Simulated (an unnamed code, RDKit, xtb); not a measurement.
# Isomers of C4H8OS, a sample narrowed down

A sample of isomers of C4H8OS is drawn. Aim: find which of them has the lowest free energy at 298.15 K, then its properties. The sample is small against all isomers, and the most stable one of this formula need not be in it.

The funnel: GFN2-xTB relaxations, single points with a density functional, relaxations at B3LYP/def2-SVP, harmonic vibrations (at GFN2-xTB), and a last energy at a higher level. All values are calculated.

## 1. Drawing up candidates

Isomers were taken from a list of plausible structures; this is a sample, not all of them. That gives 5 candidates.

| label | SMILES | spin |
| --- | --- | --- |
| c078 | C[C@@H](S)CC=O | singlet |
| c089 | O=CCCCS | singlet |
| c128 | C[C@@H](C=O)CS | singlet |
| c659 | CC[C@@H](S)C=O | singlet |
| c971 | CC(C)(S)C=O | singlet |

Candidates are built by distance geometry, with a force field where one applies, in up to four conformers (letters a to d).

## 2. Search with GFN2-xTB

All 19 starts are relaxed the same way. One of them, c659c (taken from a list of positional isomers, embedded by distance geometry and MMFF94), in full:

start.xyz reads:

```xyz
14
c659c
C      0.595252     0.809274    -0.890859
C     -0.638038     0.532404    -0.072322
C     -1.249311    -0.831187    -0.296172
C     -2.640029    -0.905674     0.332011
O     -2.892930    -1.356360     1.427502
S     -0.239237    -2.182181     0.273335
H      0.957040     1.815968    -0.718790
H      0.435062     0.667929    -1.937205
H      1.393129     0.142623    -0.588649
H     -1.407033     1.327643    -0.364160
H     -0.436550     0.685873     0.980189
H     -1.412866    -0.983001    -1.359890
H     -0.615654    -2.123556     1.553075
H     -3.456060    -0.371211    -0.285644
```

Started as:

```sh
$ xtb start.xyz --gfn 2 --opt
```

Output, cut to the lines that bear on the results:

```text
* xtb version 6.7.1
[...]
          :  # basis functions                  38          :
[...]
          :  # electrons                        36          :
[...]
          :  Hamiltonian                  GFN2-xTB          :
[...]
          :  net charge                          0          :
          :  unpaired electrons                  0          :
[...]
   *** convergence criteria satisfied after 11 iterations ***
[...]
   *** GEOMETRY OPTIMIZATION CONVERGED AFTER 18 ITERATIONS ***
[...]
   *** convergence criteria satisfied after 3 iterations ***
[...]
         ::                     SUMMARY                     ::
         :::::::::::::::::::::::::::::::::::::::::::::::::::::
         :: total energy             -19.926995605935 Eh    ::
         :: gradient norm              0.000832089601 Eh/a0 ::
         :: HOMO-LUMO gap              2.314018100175 eV    ::
         ::.................................................::
         :: SCC energy               -20.142191863247 Eh    ::
         :: -> isotropic ES            0.024609187165 Eh    ::
         :: -> anisotropic ES          0.002114194800 Eh    ::
         :: -> anisotropic XC          0.009779116436 Eh    ::
         :: -> dispersion             -0.009113169623 Eh    ::
         :: repulsion energy           0.215196257312 Eh    ::
         :: add. restraining           0.000000000000 Eh    ::
         :: total charge               0.000000000000 e     ::
         :::::::::::::::::::::::::::::::::::::::::::::::::::::
[...]
        18        2.0000           -0.3730034             -10.1499 (HOMO)
        19                         -0.2879648              -7.8359 (LUMO)
[...]
     #   Z          covCN         q      C6AA      α(0)
     1   6 C        3.752    -0.105    22.567     6.774
     2   6 C        3.829    -0.048    21.415     6.585
     3   6 C        3.846     0.011    20.366     6.419
     4   6 C        2.797     0.215    23.466     7.936
     5   8 O        0.856    -0.305    19.865     5.976
     6  16 S        1.954    -0.285   153.364    20.843
     7   1 H        0.925     0.046     2.367     2.406
     8   1 H        0.925     0.041     2.440     2.443
     9   1 H        0.925     0.059     2.214     2.327
    10   1 H        0.924     0.037     2.484     2.465
    11   1 H        0.924     0.051     2.310     2.377
    12   1 H        0.924     0.068     2.110     2.272
    13   1 H        0.923     0.188     1.162     1.686
    14   1 H        0.922     0.028     2.618     2.530
[...]
     #   Z sym  total        # sym  WBO       # sym  WBO       # sym  WBO
 ---------------------------------------------------------------------------
     1   6 C    3.993 --     2 C    1.018     8 H    0.987     7 H    0.984
                             9 H    0.983
     2   6 C    3.991 --     1 C    1.018    11 H    0.977    10 H    0.971
                             3 C    0.966
     3   6 C    3.982 --     4 C    1.002     6 S    0.986     2 C    0.966
                            12 H    0.941
     4   6 C    3.914 --     5 O    1.927     3 C    1.002    14 H    0.926
     5   8 O    2.131 --     4 C    1.927
     6  16 S    2.015 --     3 C    0.986    13 H    0.936
     7   1 H    0.997 --     1 C    0.984
     8   1 H    0.998 --     1 C    0.987
     9   1 H    0.997 --     1 C    0.983
    10   1 H    0.999 --     2 C    0.971
[...]
molecular dipole:
                 x           y           z       tot (Debye)
 q only:        0.045       0.834      -0.538
   full:       -0.308       1.089      -0.683       3.360
molecular quadrupole (traceless):
[...]
          | TOTAL ENERGY              -19.926995605935 Eh   |
          | GRADIENT NORM               0.000832089601 Eh/α |
          | HOMO-LUMO GAP               2.314018100175 eV   |
           -------------------------------------------------
[...]
```

## 3. What the search left

19 of the 19 relaxations converged. 19 distinct structures remain:

| label | start | SMILES after | spin | energy (kcal/mol) |
| --- | --- | --- | --- | --- |
| c971c | drawn | CC(C)(S)C=O | singlet | 0.0 |
| c971b | drawn | CC(C)(S)C=O | singlet | 0.2 |
| c078c | drawn | C[C@@H](S)CC=O | singlet | 0.4 |
| c971a | drawn | CC(C)(S)C=O | singlet | 0.6 |
| c078a | drawn | C[C@@H](S)CC=O | singlet | 1.3 |
| c078d | drawn | C[C@@H](S)CC=O | singlet | 1.5 |
| c659c | drawn | CC[C@@H](S)C=O | singlet | 2.1 |
| c128a | drawn | C[C@@H](C=O)CS | singlet | 2.1 |
| c089b | drawn | O=CCCCS | singlet | 2.2 |
| c078b | drawn | C[C@@H](S)CC=O | singlet | 2.3 |
| c128d | drawn | C[C@@H](C=O)CS | singlet | 2.6 |
| c659a | drawn | CC[C@@H](S)C=O | singlet | 2.6 |
| c089a | drawn | O=CCCCS | singlet | 2.9 |
| c659d | drawn | CC[C@@H](S)C=O | singlet | 3.0 |
| c128c | drawn | C[C@@H](C=O)CS | singlet | 3.1 |
| c128b | drawn | C[C@@H](C=O)CS | singlet | 3.5 |
| c659b | drawn | CC[C@@H](S)C=O | singlet | 3.6 |
| c089d | drawn | O=CCCCS | singlet | 3.9 |
| c089c | drawn | O=CCCCS | singlet | 3.9 |

## 4. Screening with a density functional

A choice of the minima (the low ones first, few conformers of a pattern, up to a cap) and the lowest that fell apart get a single point at r2SCAN-D4/def2-SVP on the tight-binding geometry, and one at HF/STO-3G for comparison. Some singlets are also tried as triplets at the same geometry (label ending in t). Within 40 kcal/mol but not screened, among others: c971a, c078d, c078b, c659d, c128c, c128b, c659b, c089d, c089c. The first, c971c:

input.yaml reads:

```yaml
crystal:
  periodic: [false, false, false]
  atoms:
    - {symbol: C, position_ang: [-0.987675, -1.532190, 0.588477]}
    - {symbol: C, position_ang: [0.073688, -0.448586, 0.672055]}
    - {symbol: C, position_ang: [-0.134235, 0.492893, 1.844989]}
    - {symbol: C, position_ang: [0.265307, 0.290001, -0.628643]}
    - {symbol: O, position_ang: [0.437714, 1.469521, -0.741502]}
    - {symbol: S, position_ang: [1.758222, -1.221723, 0.858514]}
    - {symbol: H, position_ang: [-0.950429, -2.162098, 1.474539]}
    - {symbol: H, position_ang: [-0.843934, -2.158695, -0.290545]}
    - {symbol: H, position_ang: [-1.973735, -1.074557, 0.528521]}
    - {symbol: H, position_ang: [0.648107, 1.248242, 1.859232]}
    - {symbol: H, position_ang: [-1.093863, 0.995315, 1.744276]}
    - {symbol: H, position_ang: [-0.115147, -0.056871, 2.782710]}
    - {symbol: H, position_ang: [1.644842, -2.058235, -0.173706]}
    - {symbol: H, position_ang: [0.289059, -0.386541, -1.508138]}
basis:
  gaussian: {orbitals: def2-SVP}
hamiltonian: {xc: r2scan, dispersion: d4}
magnetization: {spin_polarized: false}
scf: {lower_state_search: "off"}
output: {orbitals: {seedname: orbitals}}
```

Started as:

```sh
$ dft run input.yaml --threads 2 --pin off --max-ram 5220MiB --events-out events.jsonl --progress --plain --runs-dir runs
```

Output, cut to the lines that bear on the results:

```text
Warning: RAYON_NUM_THREADS=2 ignored (pool sized by the plan → 2); use --threads N
Functional definition: r2SCAN
  name "r2SCAN"
[...]
1444 factors; their error is unknown
[...]
mean field -17148.28256956 eV, -630.1877609078 hartree, gradient 7.5e-6 eV, S^2 0.000000; 0 other end points of the search recorded, 0 dependent functions left out
reference -17148.28257894 eV, -630.1877612527 hartree; 28, 28 occupied and 100, 100 virtual orbitals, 1444 factors
Total energy: -17148.37054046 eV, -630.1909937791 hartree
Checks for a lower state left out: stability, starts, cluster_reference, orbital_swaps, neighbouring_geometries, increment
```

It took 1.8 s on 2 threads of Intel Xeon Platinum 8488C (Sapphire Rapids), shared host; peak memory 0.17 GiB.

Relative energies in kcal/mol, each column from its lowest structure that stays in one piece:

| label | SMILES | spin | GFN2-xTB | HF/STO-3G | r2SCAN-D4/def2-SVP |
| --- | --- | --- | --- | --- | --- |
| c971c | CC(C)(S)C=O | singlet | 0.0 | 2.3 | 0.0 |
| c971b | CC(C)(S)C=O | singlet | 0.2 | 1.2 | 1.7 |
| c078c | C[C@@H](S)CC=O | singlet | 0.4 | 1.1 | 2.2 |
| c078a | C[C@@H](S)CC=O | singlet | 1.3 | 1.0 | 2.6 |
| c128a | C[C@@H](C=O)CS | singlet | 2.1 | 0.3 | 3.4 |
| c659c | CC[C@@H](S)C=O | singlet | 2.1 | 0.6 | 3.5 |
| c089b | O=CCCCS | singlet | 2.2 | 0.0 | 3.8 |
| c089a | O=CCCCS | singlet | 2.9 | 1.2 | 4.0 |
| c659a | CC[C@@H](S)C=O | singlet | 2.6 | 1.5 | 5.3 |
| c128d | C[C@@H](C=O)CS | singlet | 2.6 | 1.5 | 5.5 |
| c971ct | CC(C)(S)C=O | triplet | – | – | 81.3 |
| c078ct | C[C@@H](S)CC=O | triplet | – | – | 84.0 |

## 5. Third filter: density-functional geometries

5 candidates are relaxed at B3LYP/def2-SVP (chosen among the lowest in one piece, one conformer a pattern). The first, c971c:

input.yaml reads:

```yaml
crystal:
  periodic: [false, false, false]
  atoms:
    - symbol: C
      position_ang: [-0.987675, -1.532190, 0.588477]
    - symbol: C
      position_ang: [0.073688, -0.448586, 0.672055]
    - symbol: C
      position_ang: [-0.134235, 0.492893, 1.844989]
    - symbol: C
      position_ang: [0.265307, 0.290001, -0.628643]
    - symbol: O
      position_ang: [0.437714, 1.469521, -0.741502]
    - symbol: S
      position_ang: [1.758222, -1.221723, 0.858514]
    - symbol: H
      position_ang: [-0.950429, -2.162098, 1.474539]
    - symbol: H
      position_ang: [-0.843934, -2.158695, -0.290545]
    - symbol: H
      position_ang: [-1.973735, -1.074557, 0.528521]
    - symbol: H
      position_ang: [0.648107, 1.248242, 1.859232]
    - symbol: H
      position_ang: [-1.093863, 0.995315, 1.744276]
    - symbol: H
      position_ang: [-0.115147, -0.056871, 2.782710]
    - symbol: H
      position_ang: [1.644842, -2.058235, -0.173706]
    - symbol: H
      position_ang: [0.289059, -0.386541, -1.508138]
basis:
  gaussian:
    orbitals: def2-SVP
magnetization:
  spin_polarized: false
hamiltonian:
  xc: {name: B3LYP}
scf:
  lower_state_search: "off"
relax:
  f_tol: 0.006
```

Started as:

```sh
$ dft run input.yaml --threads 2 --pin off --max-ram 5220MiB --events-out events.jsonl --progress --plain --runs-dir runs
```

Output, cut to the lines that bear on the results:

```text
Warning: RAYON_NUM_THREADS=2 ignored (pool sized by the plan → 2); use --threads N
[...]
Functional definition: B3LYP
  name "B3LYP"
[...]
1422 factors; integrals over basis functions are off by at most 3.0e-4 eV
[...]
mean field -17153.12901078 eV, -630.3658643377 hartree, gradient 6.4e-6 eV, S^2 0.000000; 0 other end points of the search recorded, 0 dependent functions left out
[...]
reference -17153.12924357 eV, -630.3658728925 hartree; 28, 28 occupied and 100, 100 virtual orbitals, 1422 factors
relax step   1: F+E_penalty+E_count = -17153.12901078 eV  Δ(F+E_penalty+E_count) = +0.000e0 eV  max|allowed force component| = 6.822e-1 eV/Å  Δτ_max = 0.0000 Å  (16 SCF iters, accepted)
[...]
relax step   3: F+E_penalty+E_count = -17153.18139514 eV  Δ(F+E_penalty+E_count) = -4.698e-3 eV  max|allowed force component| = 6.283e-1 eV/Å  Δτ_max = 0.0762 Å  (21 SCF iters, accepted)
[...]
Atom 5 at     1.792945    -1.249669     0.891491 Å, force     0.000742     0.000179     0.000035 eV/Å
Atom 6 at    -0.974627    -2.167178     1.466105 Å, force     0.000180     0.000058    -0.000095 eV/Å
Atom 7 at    -0.846921    -2.167247    -0.311399 Å, force     0.000115    -0.000406     0.000370 eV/Å
Atom 8 at    -1.974206    -1.046102     0.494953 Å, force    -0.000281     0.000057     0.000296 eV/Å
Atom 9 at     0.712406     1.236725     1.906009 Å, force    -0.000161    -0.000087    -0.000037 eV/Å
Atom 10 at    -1.038716     1.043881     1.714207 Å, force    -0.000366     0.000160     0.000392 eV/Å
Atom 11 at    -0.140788    -0.062586     2.796148 Å, force    -0.000177     0.000025    -0.000180 eV/Å
Atom 12 at     1.670200    -2.162517    -0.101388 Å, force    -0.000312    -0.000394    -0.000584 eV/Å
Atom 13 at     0.362685    -0.353412    -1.542244 Å, force     0.001054     0.000798     0.000870 eV/Å
Dipole moment:    -0.240710    -0.511545     0.055760 e Å
Checks for a lower state left out: stability, starts, cluster_reference, orbital_swaps, neighbouring_geometries, increment
```

It took 29 s on 2 threads of Intel Xeon Platinum 8488C (Sapphire Rapids), shared host; peak memory 0.3 GiB.

Energy change by step (eV): 0.0000, -0.0477, -0.0524, -0.0615, -0.0675, -0.0678, -0.0678, -0.0691, -0.0692, -0.0692, -0.0692.

After the run. Bond lengths: C1–C2 1.531 Å, C2–C3 1.528 Å, C2–C4 1.527 Å, C4–O5 1.203 Å, C2–S6 1.870 Å, C1–H7 1.100 Å, C1–H8 1.102 Å, C1–H9 1.103 Å, C3–H10 1.099 Å, C3–H11 1.101 Å, C3–H12 1.100 Å, S6–H13 1.354 Å, C4–H14 1.124 Å. Some angles: C1–C2–C3 112.7°, C1–C2–C4 110.4°, C1–C2–S6 110.9°, C3–C2–C4 111.1°, C3–C2–S6 107.1°, C4–C2–S6 104.2°, C2–C4–O5 125.1°, C2–C1–H7 110.5°, C2–C1–H8 111.7°, C2–C1–H9 110.2°.

## 6. The relaxed candidates

| label | spin | r2SCAN-D4/def2-SVP (kcal/mol) | B3LYP/def2-SVP, relaxed (kcal/mol) | time |
| --- | --- | --- | --- | --- |
| c971c | singlet | 0.0 | 0.0 | 29 s |
| c078c | singlet | 2.2 | 0.8 | 27 s |
| c089b | singlet | 3.8 | 1.1 | 16 s |
| c128a | singlet | 3.4 | 1.6 | 24 s |
| c659c | singlet | 3.5 | 2.0 | 21 s |

c971c: Bond lengths: C1–C2 1.531 Å, C2–C3 1.528 Å, C2–C4 1.527 Å, C4–O5 1.203 Å, C2–S6 1.870 Å, C1–H7 1.100 Å, C1–H8 1.102 Å, C1–H9 1.103 Å, C3–H10 1.099 Å, C3–H11 1.101 Å, C3–H12 1.100 Å, S6–H13 1.354 Å, C4–H14 1.124 Å. Some angles: C1–C2–C3 112.7°, C1–C2–C4 110.4°, C1–C2–S6 110.9°, C3–C2–C4 111.1°, C3–C2–S6 107.1°, C4–C2–S6 104.2°, C2–C4–O5 125.1°, C2–C1–H7 110.5°, C2–C1–H8 111.7°, C2–C1–H9 110.2°.

c078c: Bond lengths: C1–C2 1.531 Å, C2–C3 1.534 Å, C3–C4 1.511 Å, C4–O5 1.207 Å, C2–S6 1.851 Å, C1–H7 1.100 Å, C1–H8 1.104 Å, C1–H9 1.099 Å, C2–H10 1.102 Å, S6–H11 1.353 Å, C3–H12 1.106 Å, C3–H13 1.109 Å, C4–H14 1.124 Å. Some angles: C1–C2–C3 113.7°, C1–C2–S6 112.7°, C3–C2–S6 112.5°, C2–C3–C4 117.7°, C3–C4–O5 126.2°, C1–C2–H10 108.4°, C3–C2–H10 106.8°, S6–C2–H10 101.7°, C2–C1–H7 110.5°, C2–C1–H8 110.5°.

c089b: Bond lengths: C1–C2 1.512 Å, C2–C3 1.531 Å, C3–C4 1.530 Å, C1–O5 1.206 Å, C4–S6 1.836 Å, C1–H7 1.124 Å, C2–H8 1.108 Å, C2–H9 1.107 Å, C3–H10 1.102 Å, C3–H11 1.103 Å, C4–H12 1.099 Å, C4–H13 1.102 Å, S6–H14 1.354 Å. Some angles: C1–C2–C3 115.3°, C2–C1–O5 125.1°, C2–C3–C4 113.5°, C3–C4–S6 114.2°, C1–C2–H8 107.5°, C1–C2–H9 106.1°, C3–C2–H8 112.0°, C3–C2–H9 110.9°, C2–C1–H7 114.4°, O5–C1–H7 120.5°.

c128a: Bond lengths: C1–C2 1.536 Å, C2–C3 1.521 Å, C2–C4 1.531 Å, C3–O5 1.205 Å, C4–S6 1.836 Å, C1–H7 1.103 Å, C1–H8 1.100 Å, C1–H9 1.102 Å, C2–H10 1.109 Å, C3–H11 1.124 Å, C4–H12 1.101 Å, C4–H13 1.099 Å, S6–H14 1.353 Å. Some angles: C1–C2–C3 110.1°, C1–C2–C4 114.4°, C3–C2–C4 111.0°, C2–C3–O5 125.3°, C2–C4–S6 115.3°, C1–C2–H10 107.4°, C3–C2–H10 104.9°, C4–C2–H10 108.5°, C2–C1–H7 111.2°, C2–C1–H8 110.4°.

## 7. Vibrations and thermal terms

The lowest few go on as finalists. In this search the thermal terms come from GFN2-xTB at its own nearest minimum. The first, c971c:

start.xyz reads:

```xyz
14
c971c
C     -0.982763    -1.524087     0.573403
C      0.112165    -0.459031     0.671079
C     -0.095092     0.492927     1.847774
C      0.228242     0.308346    -0.644275
O      0.192391     1.506428    -0.751085
S      1.792945    -1.249669     0.891491
H     -0.974627    -2.167178     1.466105
H     -0.846921    -2.167247    -0.311399
H     -1.974206    -1.046102     0.494953
H      0.712406     1.236725     1.906009
H     -1.038716     1.043881     1.714207
H     -0.140788    -0.062586     2.796148
H      1.670200    -2.162517    -0.101388
H      0.362685    -0.353412    -1.542244
```

Started as:

```sh
$ xtb start.xyz --gfn 2 --ohess tight
```

Output, cut to the lines that bear on the results:

```text
* xtb version 6.7.1
[...]
          :  # basis functions                  38          :
[...]
          :  # electrons                        36          :
[...]
          :  Hamiltonian                  GFN2-xTB          :
[...]
          :  net charge                          0          :
          :  unpaired electrons                  0          :
[...]
   *** convergence criteria satisfied after 11 iterations ***
[...]
   *** GEOMETRY OPTIMIZATION CONVERGED AFTER 13 ITERATIONS ***
[...]
   *** convergence criteria satisfied after 3 iterations ***
[...]
         ::                     SUMMARY                     ::
         :::::::::::::::::::::::::::::::::::::::::::::::::::::
         :: total energy             -19.930312970350 Eh    ::
         :: gradient norm              0.000312299304 Eh/a0 ::
         :: HOMO-LUMO gap              2.969106329210 eV    ::
         ::.................................................::
         :: SCC energy               -20.146949629566 Eh    ::
         :: -> isotropic ES            0.025876214822 Eh    ::
         :: -> anisotropic ES          0.002808069720 Eh    ::
         :: -> anisotropic XC          0.009339276502 Eh    ::
         :: -> dispersion             -0.009659362997 Eh    ::
         :: repulsion energy           0.216636659216 Eh    ::
         :: add. restraining           0.000000000000 Eh    ::
         :: total charge              -0.000000000000 e     ::
         :::::::::::::::::::::::::::::::::::::::::::::::::::::
[...]
        18        2.0000           -0.3864690             -10.5164 (HOMO)
        19                         -0.2773563              -7.5472 (LUMO)
[...]
molecular dipole:
                 x           y           z       tot (Debye)
 q only:       -0.627      -0.953       0.201
   full:       -0.852      -1.088       0.003       3.513
molecular quadrupole (traceless):
[...]
          | TOTAL ENERGY              -19.930312970353 Eh   |
          | TOTAL ENTHALPY            -19.812567310781 Eh   |
          | TOTAL FREE ENERGY         -19.853923367619 Eh   |
          | GRADIENT NORM               0.000312274704 Eh/α |
[...]
```

## 8. Thermal terms of the finalists

As xtb prints them, at 298.15 K, with its own treatment of low modes:

| label | SMILES | spin | lowest mode (cm⁻¹) | zero-point (kcal/mol) | G − E (kcal/mol) |
| --- | --- | --- | --- | --- | --- |
| c971c | CC(C)(S)C=O | singlet | 91 | 68.1 | 47.9 |
| c078c | C[C@@H](S)CC=O | singlet | 103 | 68.8 | 48.9 |
| c089b | O=CCCCS | singlet | 62 | 68.8 | 48.2 |
| c128a | C[C@@H](C=O)CS | singlet | 51 | 68.6 | 48.0 |
| c659c | CC[C@@H](S)C=O | singlet | 59 | 68.7 | 48.4 |

## 9. Last filter: a higher level

Single points at CCSD(T)/def2-SVP + MP2/def2-TZVPP - MP2/def2-SVP on the refined geometries decide the order.

c971c, CCSD(T)/def2-SVP:

input.yaml reads:

```yaml
crystal:
  periodic: [false, false, false]
  atoms:
    - {symbol: C, position_ang: [-0.982763, -1.524087, 0.573403]}
    - {symbol: C, position_ang: [0.112165, -0.459031, 0.671079]}
    - {symbol: C, position_ang: [-0.095092, 0.492927, 1.847774]}
    - {symbol: C, position_ang: [0.228242, 0.308346, -0.644275]}
    - {symbol: O, position_ang: [0.192391, 1.506428, -0.751085]}
    - {symbol: S, position_ang: [1.792945, -1.249669, 0.891491]}
    - {symbol: H, position_ang: [-0.974627, -2.167178, 1.466105]}
    - {symbol: H, position_ang: [-0.846921, -2.167247, -0.311399]}
    - {symbol: H, position_ang: [-1.974206, -1.046102, 0.494953]}
    - {symbol: H, position_ang: [0.712406, 1.236725, 1.906009]}
    - {symbol: H, position_ang: [-1.038716, 1.043881, 1.714207]}
    - {symbol: H, position_ang: [-0.140788, -0.062586, 2.796148]}
    - {symbol: H, position_ang: [1.670200, -2.162517, -0.101388]}
    - {symbol: H, position_ang: [0.362685, -0.353412, -1.542244]}
basis:
  gaussian:
    orbitals: def2-SVP
magnetization:
  spin_polarized: false
correlation:
  method: ccsd_t
  frozen_orbitals: {H: 0, O: 1, C: 1, S: 5}
```

Started as:

```sh
$ dft run input.yaml --threads 2 --pin off --max-ram 5220MiB --events-out events.jsonl --progress --plain --runs-dir runs
```

Output, cut to the lines that bear on the results:

```text
Warning: RAYON_NUM_THREADS=2 ignored (pool sized by the plan → 2); use --threads N
Functional definition: HF
  name "HF"
[...]
1288 factors; integrals over basis functions are off by at most 1.5e-3 eV
[...]
mean field -17094.59530581 eV, -628.2147903557 hartree, gradient 2.6e-6 eV, S^2 0.000000; 0 other end points of the search recorded, 0 dependent functions left out
10 core orbitals not correlated: weight in the atoms' cores, before any rotation towards them, 1.000 or more for the frozen orbitals, at most 0.000 for the correlated occupied ones
reference -17094.59530581 eV, -628.2147903557 hartree; 18, 18 occupied and 100, 100 virtual orbitals, 1288 factors
second order -23.89231062 eV of doubles, -0.00000000 eV of singles
cycle   1  -24.70175493 eV  change   -8.1e-1 eV  update   1.2e-1
[...]
cycle   9  -25.55388838 eV  change   -7.0e-6 eV  update   3.0e-5
perturbative correction -0.84854024 eV, -0.0311832788 hartree
Total energy: -17120.99773443 eV, -629.1850617113 hartree
```

Wall time 17 s (2 threads of Intel Xeon Platinum 8488C (Sapphire Rapids), shared host); peak memory 0.87 GiB.

(Continued in part 2 of 2.)
